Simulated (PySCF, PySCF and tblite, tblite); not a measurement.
# CH2O2: a path driven as a shift of bonds, and NMR exchange

How fast is a shift of bonds in CH2O2 (`O=CO`), and when do the exchanging lines merge?

Computed with tblite 0.8.0 (tight binding) and PySCF 2.14.0 (DFT, with response routines of our own); each step states its level. Atoms count from 0 throughout.

## (1) The starting structure

5 atoms, charge 0, multiplicity 1; geometry from: force field or distance geometry start.

Bonds of the start (Å): C1–H3 1.10, C1–O2 1.32, O0–C1 1.21, O2–H4 0.99.

## (2) GFN2-xTB relaxation, start minimum

What the job is given:

```
{"job": {"xc": "GFN2-xTB", "basis": "xTB", "kind": "relax"}, "charge": 0, "multiplicity": 1}
O     -1.830800    -0.500900     3.517600
C     -1.657300    -1.415700     2.737700
O     -2.196700    -1.448400     1.528900
H     -1.039500    -2.306900     2.921400
H     -2.722200    -0.614000     1.483900
```

Started as:

```
> OMP_NUM_THREADS=1 python ens_run.py task.json out
```

This one command runs the whole study; its stages follow in the order run.

Standard output:

```text
step      E/eV     max force
  0    -306.97150    1.610
  1    -306.97814    1.953
  2    -307.00099    0.427
  3    -307.00523    0.346
  4    -307.02098    0.320
  5    -307.02423    0.197
  6    -307.02556    0.088
  7    -307.02583    0.080
  8    -307.02618    0.047
  9    -307.02625    0.022
 10    -307.02627    0.013
 11    -307.02627    0.008
 12    -307.02627    0.002
```

Relaxing gained 0.055 eV and moved the atoms by 0.05 Å on average (rms).

## (3) Relaxed scan, to the middle

What the job is given:

```
{"job": {"xc": "GFN2-xTB", "basis": "xTB", "coordinate": [["d", [4, 2], 1], ["d", [4, 0], -1]], "kind": "drive"}, "charge": 0, "multiplicity": 1}
O     -1.796387    -0.526358     3.563001
C     -1.655912    -1.396403     2.759334
O     -2.201795    -1.427188     1.555488
H     -1.047234    -2.300741     2.910735
H     -2.745131    -0.635281     1.400935
```

Standard output:

```text
point  coordinate     E/eV
  0     -1.254     -307.00153
  1     -1.117     -306.92837
  2     -0.981     -306.80662
  3     -0.843     -306.63617
  4     -0.703     -306.41802
  5     -0.555     -306.15613
  6     -0.392     -305.86770
  7     -0.206     -305.60979
  8      0.000     -305.50012
```

The highest point is number 8, 34.6 kcal/mol above the first.

## (4) Relaxed scan, from the middle, back

What the job is given:

```
{"job": {"xc": "GFN2-xTB", "basis": "xTB", "coordinate": [["d", [4, 2], 1], ["d", [4, 0], -1]], "kind": "drive"}, "charge": 0, "multiplicity": 1}
O     -1.993084    -0.461083     3.171182
C     -1.658928    -1.521616     2.593109
O     -2.155037    -1.609069     1.446169
H     -1.017707    -2.276516     3.034968
H     -2.583461    -0.436485     1.958236
```

Standard output:

```text
point  coordinate     E/eV
  0     -0.208     -305.61187
  1     -0.396     -305.87392
  2     -0.560     -306.16519
  3     -0.709     -306.42843
  4     -0.851     -306.64699
  5     -0.990     -306.81666
  6     -1.128     -306.93604
  7     -1.266     -307.00590
```

## (5) Relaxed scan, from the middle, on

job is that of step 4.

Standard output:

```text
point  coordinate     E/eV
  0      0.209     -305.61218
  1      0.396     -305.87437
  2      0.560     -306.16533
  3      0.709     -306.42856
  4      0.851     -306.64726
  5      0.990     -306.81634
  6      1.128     -306.93614
  7      1.266     -307.00589
```

## (6) Nudged elastic band, leg 1

What the job is given:

```
{"job": {"xc": "GFN2-xTB", "basis": "xTB", "kind": "neb"}, "charge": 0, "multiplicity": 1}
O     -1.758383    -0.505885     3.543252
C     -1.639851    -1.398833     2.761471
O     -2.193805    -1.449949     1.561990
H     -1.047930    -2.310847     2.932662
H     -2.722525    -0.651808     1.390092
```

Standard output:

```text
image   E - E0 / eV
  0       0.0000
  1       0.2102
  2       0.8871
  3       1.5261
  4       0.9627
  5       0.2317
  6      -0.0000
```

The highest point is number 3, 35.2 kcal/mol above the first.

## (7) Saddle search, leg 1

What the job is given:

```
{"job": {"xc": "GFN2-xTB", "basis": "xTB", "kind": "saddle"}, "charge": 0, "multiplicity": 1}
O     -0.098146     0.807291     0.723712
C      0.219984    -0.262062     0.154436
O     -0.285691    -0.354790    -0.988730
H      0.859906    -1.016667     0.599428
H     -0.696053     0.826228    -0.488846
```

Standard output:

```text
step      E/eV     max force
  0    -305.50015   0.0446
  1    -305.50013   0.0000
lowest wavenumbers (cm-1): -1761.2 880.7 969.2 1157.2 1186.2 1378.5
```

Point group C2v; 1 imaginary mode, 1761i cm⁻¹, carried by H4. Steps downhill from it reached both ends.

## (8) DFT refinement, start: PBE0-D3(BJ)/def2-TZVP

What the job is given:

```
{"job": {"xc": "PBE0", "basis": "def2-TZVP", "kind": "refine"}, "charge": 0, "multiplicity": 1}
O     -1.796387    -0.526358     3.563001
C     -1.655912    -1.396403     2.759334
O     -2.201795    -1.427188     1.555488
H     -1.047234    -2.300741     2.910735
H     -2.745131    -0.635281     1.400935
```

Standard output:

```text
step      E/eV     max force
  0     -5160.40157   0.7920
  1     -5160.41296   0.0597
  2     -5160.41308   0.0122
```

It took 5.6 s on 1 thread of Arm Neoverse V2, shared host; peak memory 0.41 GiB.

Gain 0.012 eV; displacement 0.02 Å root mean square.

**DFT refinement, saddle of leg 1: PBE0-D3(BJ)/def2-TZVP**

What the job is given:

```
{"job": {"xc": "PBE0", "basis": "def2-TZVP", "kind": "refine"}, "charge": 0, "multiplicity": 1}
O     -0.098189     0.808588     0.722354
C      0.220702    -0.261547     0.153990
O     -0.283945    -0.355734    -0.988978
H      0.858637    -1.017542     0.599092
H     -0.697204     0.826235    -0.486458
```

Standard output:

```text
step      E/eV     max force
  0     -5158.84987   1.0948
  1     -5158.88156   0.6488
  2     -5158.89306   0.0597
  3     -5158.89319   0.0041
```

Run time: 7.4 s. Hardware: 1 thread of Arm Neoverse V2, shared host; peak memory 0.42 GiB.

Gain 0.043 eV; displacement 0.03 Å root mean square.

## (9) Shieldings, start: PBE0/pcSseg-1

What the job is given:

```
{"job": {"kind": "nmr", "xc": "PBE0", "basis": "pcSseg-1", "pop": false}, "charge": 0, "multiplicity": 1}
O     -1.806475    -0.520528     3.549028
C     -1.656651    -1.399065     2.754261
O     -2.204801    -1.436789     1.537352
H     -1.046356    -2.298988     2.914680
H     -2.732177    -0.630601     1.434172
```

Standard output:

```text
coarse grid: 4504 points
cycle   1  E = -189.3702969014  dE =  5.317e-01  |g| = 8.606e-01  |ddm| = 1.886e+00
cycle   2  E = -189.0737054277  dE =  2.966e-01  |g| = 1.531e+00  |ddm| = 1.280e+00
cycle   3  E = -189.4935319802  dE = -4.198e-01  |g| = 2.597e-01  |ddm| = 9.301e-01
cycle   4  E = -189.5050336298  dE = -1.150e-02  |g| = 6.857e-02  |ddm| = 1.656e-01
cycle   5  E = -189.5058108185  dE = -7.772e-04  |g| = 1.178e-02  |ddm| = 3.637e-02
cycle   6  E = -189.5058393563  dE = -2.854e-05  |g| = 3.094e-03  |ddm| = 8.796e-03
cycle   7  E = -189.5058411872  dE = -1.831e-06  |g| = 5.851e-04  |ddm| = 2.087e-03
final grid: 44368 points
cycle   8  E = -189.5435095695  dE = -2.232e-06  |g| = 1.005e-02  |ddm| = 1.042e-02
cycle   9  E = -189.5434747951  dE =  3.477e-05  |g| = 1.723e-02  |ddm| = 1.237e-02
cycle  10  E = -189.5435258382  dE = -5.104e-05  |g| = 2.061e-03  |ddm| = 8.649e-03
cycle  11  E = -189.5435265923  dE = -7.541e-07  |g| = 1.314e-04  |ddm| = 1.072e-03
cycle  12  E = -189.5435265954  dE = -3.082e-09  |g| = 2.402e-05  |ddm| = 8.831e-05
cycle  13  E = -189.5435265955  dE = -1.172e-10  |g| = 7.873e-06  |ddm| = 2.309e-05
converged SCF energy = -189.5435265955

GIAO shielding tensors (ppm)
atom      isotropic    diamagn.    paramagn.     s11        s22        s33       span
  0 O     -115.050     398.459    -513.509   -370.142   -235.049    260.040    630.182
  1 C       22.110     245.925    -223.815    -84.270     68.130     82.471    166.741
  2 O      118.841     393.991    -275.151    -49.172    155.029    250.666    299.838
  3 H       23.826      26.384      -2.558     20.428     23.791     27.258      6.831
  4 H       25.558      32.535      -6.977     20.824     23.436     32.414     11.590
```

Run time: 1 s. Hardware: 1 thread of Arm Neoverse V2, shared host; peak memory 0.42 GiB.

Key values: HOMO -8.51 eV, LUMO 0.02 eV; dipole 1.52 D.

## (10) Shieldings, saddle of leg 1: PBE0/pcSseg-1

What the job is given:

```
{"job": {"kind": "nmr", "xc": "PBE0", "basis": "pcSseg-1", "pop": false}, "charge": 0, "multiplicity": 1}
O     -0.108048     0.823345     0.719079
C      0.212905    -0.252301     0.148575
O     -0.294594    -0.346261    -0.999911
H      0.853832    -1.011849     0.595670
H     -0.664095     0.787066    -0.463413
```

Standard output:

```text
coarse grid: 4504 points
cycle   1  E = -189.3174675899  dE =  6.035e-01  |g| = 8.513e-01  |ddm| = 1.870e+00
cycle   2  E = -189.1315364993  dE =  1.859e-01  |g| = 1.342e+00  |ddm| = 1.082e+00
cycle   3  E = -189.4492764625  dE = -3.177e-01  |g| = 5.476e-02  |ddm| = 6.699e-01
cycle   4  E = -189.4498698536  dE = -5.934e-04  |g| = 1.880e-02  |ddm| = 4.834e-02
cycle   5  E = -189.4499462490  dE = -7.640e-05  |g| = 3.464e-03  |ddm| = 1.480e-02
cycle   6  E = -189.4499481638  dE = -1.915e-06  |g| = 8.377e-04  |ddm| = 2.193e-03
final grid: 44368 points
cycle   7  E = -189.4889111697  dE = -8.219e-06  |g| = 1.004e-02  |ddm| = 1.020e-02
cycle   8  E = -189.4888857510  dE =  2.542e-05  |g| = 1.571e-02  |ddm| = 1.168e-02
cycle   9  E = -189.4889275051  dE = -4.175e-05  |g| = 1.315e-03  |ddm| = 7.448e-03
cycle  10  E = -189.4889278025  dE = -2.974e-07  |g| = 3.105e-04  |ddm| = 8.038e-04
cycle  11  E = -189.4889278201  dE = -1.755e-08  |g| = 6.278e-05  |ddm| = 1.985e-04
cycle  12  E = -189.4889278209  dE = -8.740e-10  |g| = 8.923e-06  |ddm| = 5.016e-05
converged SCF energy = -189.4889278209

GIAO shielding tensors (ppm)
atom      isotropic    diamagn.    paramagn.     s11        s22        s33       span
  0 O      -65.707     399.141    -464.848   -213.061    -20.074     36.016    249.078
  1 C        2.300     251.001    -248.701    -73.457    -23.171    103.530    176.987
  2 O      -65.716     399.141    -464.857   -213.072    -20.021     35.944    249.017
  3 H       23.786      27.558      -3.772     22.911     23.403     25.045      2.135
  4 H       10.905      21.757     -10.852     -0.368     10.116     22.968     23.336
```

Run time: 1.6 s. Hardware: 1 thread of Arm Neoverse V2, shared host; peak memory 0.42 GiB.

In short: HOMO -9.06 eV, LUMO -0.53 eV; dipole 1.22 D.

The fields below are evaluated on a grid from the run's orbitals.

Frontier orbitals at PBE0/pcSseg-1, with the share of their density that lies nearest to each atom:

| orbital | energy (eV) | lies on |
| --- | --- | --- |
| HOMO | -9.06 | O0, O2 about 45 % each; H4 7 % |
| LUMO | -0.53 | C1 47 %; O0, O2 about 20 % each; H3 13 % |

ELF in a plane through or near 5 of the atoms.

Ten even steps from ' ' (0.00) to '@' (1.00):
```
                                                        
                                                        
                                                        
                        ..::--::..                      
                      ::++**####++--..                  
                      --**%%@@%%##++--..                
                      ..++%%++++%%##++::..              
            --++==::....==##++::%%%%**--..              
          ==@@@@@@@@%%++++######%%%%##**--              
        ..%%@@@@@@@@@@**--**==--++%%%%**++::            
        ..%%@@@@@@@@@@**----==--++%%%%**++::            
          ==@@@@@@@@%%++++######%%####**--..            
            --++==::....==##**::##%%**--..              
                      ..++%%++++%%##++::..              
                      --**%%%%%%##++--..                
                      ::++**####++--..                  
                        ..::--::..                      
                                                        
                                                        
                                                        
```
The map spans 8.1 Å across and 7.3 Å up, centred on the molecule. Atoms in the plane (x, y in Å): O0 (0.3, -1.0), C1 (-0.4, 0.0), O2 (0.3, 1.0), H3 (-1.5, 0.0), H4 (1.1, 0.0).

On the surface of density 0.002 e/bohr³ the electrostatic potential runs from -1.20 V near O0 to 1.84 V near H3.

## (11) Kinetics and line shapes

What the job is given:

```
{"job": {"smiles": "O=CO", "charge": 0, "mult": 1, "motion": "shift", "what": "1,3-shift across a carboxyl group", "atoms": [4, 2, 0], "drives": [{"terms": [["d", [4, 2], 1], ["d", [4, 0], -1]], "neg": true, "n": 14}], "study": "path", "level": {"kind": "nmr", "xc": "PBE0", "basis": "pcSseg-1"}, "fields": [60, 300, 800], "first": 0, "seed": 442, "refine": {"xc": "PBE0", "basis": "def2-TZVP"}, "kind": "path"}, "charge": 0, "multiplicity": 1}
O     -1.796387    -0.526358     3.563001
C     -1.655912    -1.396403     2.759334
O     -2.201795    -1.427188     1.555488
H     -1.047234    -2.300741     2.910735
H     -2.745131    -0.635281     1.400935
```

Standard output:

```text
stationary points (kcal/mol above the start)
  n  kind          group   xTB      DFT    lowest mode
  0  minimum      Cs       0.00     0.00     598.0
  1  saddle       C2v     35.19    34.25   -1761.2
  2  minimum      Cs      -0.00     0.00     597.9

GFN2-xTB energies: T/K, barrier G, reaction G (kcal/mol), k forward, k back (1/s)
 150.00    32.36    -0.00   2.26e-35   2.25e-35
 200.00    32.37    -0.00   1.79e-23   1.79e-23
 250.00    32.38    -0.00   2.56e-16   2.55e-16
 298.15    32.41    -0.00   1.09e-11   1.08e-11
 350.00    32.45    -0.00   3.97e-08   3.96e-08
 400.00    32.50    -0.00   1.45e-05   1.45e-05
 500.00    32.63    -0.00     0.0569     0.0568

PBE0-D3(BJ)/def2-TZVP energies: T/K, barrier G, reaction G (kcal/mol), k forward, k back (1/s)
 150.00    32.21    -0.00   3.66e-35   3.64e-35
 200.00    32.22    -0.00   2.57e-23   2.57e-23
 250.00    32.24    -0.00   3.42e-16   3.41e-16
 298.15    32.27    -0.00   1.38e-11   1.38e-11
 350.00    32.31    -0.00   4.89e-08   4.88e-08
 400.00    32.36    -0.00   1.74e-05   1.74e-05
 500.00    32.49    -0.00     0.0658     0.0657

PBE0/pcSseg-1 + D3(BJ) energies: T/K, barrier G, reaction G (kcal/mol), k forward, k back (1/s)
 150.00    31.42    -0.00   5.28e-34   5.26e-34
 200.00    31.43    -0.00   1.91e-22    1.9e-22
 250.00    31.44    -0.00   1.69e-15   1.69e-15
 298.15    31.47    -0.00    5.3e-11   5.29e-11
 350.00    31.51    -0.00   1.53e-07   1.53e-07
 400.00    31.56    -0.00   4.74e-05   4.73e-05
 500.00    31.69    -0.00      0.147      0.146
```

Barriers by level (kcal/mol; entropies in cal/(mol K)). Zero-point and thermal terms come from xTB in every row. ΔG‡ leaves symmetry out; the rate counts one path; effective ΔG‡, where given, is the barrier that would give that rate by Eyring's equation alone:

```csv
level,ΔE‡,with zero-point,ΔH‡,ΔS‡,ΔG‡ (298 K),ΔE of reaction,k at 298 K (1/s),effective ΔG‡
GFN2-xTB,35.19,32.34,32.21,-0.7,32.41,0.00,1.1e-11,32.41
PBE0-D3(BJ)/def2-TZVP,35.05,32.20,32.06,-0.7,32.27,0.00,1.4e-11,32.27
PBE0/pcSseg-1 + D3(BJ),34.25,31.40,31.27,-0.7,31.47,0.00,5.3e-11,31.47
```

Sites that the driver pairs across this motion, and where their lines would merge (no couplings; faster rotations or exchange between molecules can average them sooner):

| nucleus | sites: shielding (ppm) | proton frequency (MHz) | spread (Hz) | coalescence (K) | lines at 298 K |
| --- | --- | --- | --- | --- | --- |
| $^{17}$O | O0: -115.0; O2: 118.8 | 60 | 1903 | 734 | 2 |
| $^{17}$O | O0: -115.0; O2: 118.8 | 300 | 9516 | 792 | 2 |
| $^{17}$O | O0: -115.0; O2: 118.8 | 800 | 25376 | above 800 | 2 |

Lines of quadrupolar nuclei are broad, so their coalescence could hardly be seen.

## (12) Outcome

| quantity | value |
| --- | --- |
| barrier (PBE0/pcSseg-1 + D3(BJ)) | ΔE‡ 34.2, ΔG‡(298 K) 31.5 kcal/mol |
| barrier (GFN2-xTB) | ΔE‡ 35.2 kcal/mol |
| rate at 298 K | 5.3e-11 s⁻¹ |
| end of the path | the start, renumbered or mirrored |

The barrier is 34.2 kcal/mol at the DFT level (xTB: 35.2); with thermal terms and the count of paths the DFT value gives a rate of 5.3e-11 s⁻¹ at 298 K. An error of 1.4 kcal/mol changes that rate tenfold. The moving atom is hydrogen and the barrier is narrow, so tunnelling, which is left out, should speed the exchange.
